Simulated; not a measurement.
Lattice constant a (Å) of 21 elemental solids other than molecular ones, computed with PBE (PAW) and with Hartree–Fock (plane waves, PAW). The set holds measured phases with no doubt noted on the run or the magnetic state but for the caveats below. 14 more of the class have both values but aren't in it, for one of these reasons: built or high-temperature cells, doubts on the run or the magnetic state, unlike cells, values of zero, layered or molecular crystals, cells that aren't cubic. Solids without a value at one level (not run, failed, or a magnetic order lost), or held back for tests, aren't counted.

All rows, in order of the shift (worked out from unrounded values):

```csv
solid,PBE,Hartree–Fock,shift (%)
grey tin (α-Sn),6.655,6.605,-0.76
fcc Ir,3.871,3.846,-0.65
diamond,3.572,3.551,-0.59
diamond-structure Ge,5.761,5.735,-0.46
bcc V,2.997,3.005,+0.25
fcc Pt,3.970,3.992,+0.54
bcc W,3.184,3.203,+0.60
bcc Mo,3.161,3.181,+0.64
diamond-structure Si,5.470,5.506,+0.65
bcc Ta,3.319,3.395,+2.28
fcc Pb,5.040,5.196,+3.09
fcc Au,4.158,4.332,+4.19
bcc Li,3.435,3.687,+7.34
bcc Na,4.197,4.510,+7.47
fcc Ag,4.147,4.466,+7.67
fcc Sr,6.030,6.504,+7.86
bcc K,5.284,5.791,+9.61
fcc Cu,3.629,3.979,+9.63
bcc Rb,5.670,6.280,+10.8
bcc Ba,5.021,5.741,+14.3
fcc Pd,3.943,4.878,+24
```

The shift from PBE to Hartree–Fock has a median of +3.09 %, and eight in ten lie between -0.59 % and +10.8 %; Hartree–Fock is the larger in 17 of 21.

The program's runs of these crystals have no spin polarisation. Hartree–Fock strongly favours moments, so its lowest state may be magnetic, with another lattice constant, in the metals here, above all those with open d shells such as bcc V.

Spin–orbit coupling is left out, also for the solids with elements from indium on (bcc Ta, fcc Pt, bcc Ba, grey tin (α-Sn), bcc W, fcc Ir, fcc Pb, fcc Au); its size isn't shown.

Caveats: the cell's volume is over a tenth larger than the published one, since Hartree–Fock leaves out correlation and binds these metals too weakly (Hartree–Fock: fcc Ag, fcc Cu, bcc Li, fcc Pd, bcc K, bcc Ba and 5 more); the gap of the solid is closed in this run (PBE: diamond-structure Ge). The program's density-functional and Hartree–Fock values are scalar-relativistic unless marked +SOC, with PAW data made under PBE.
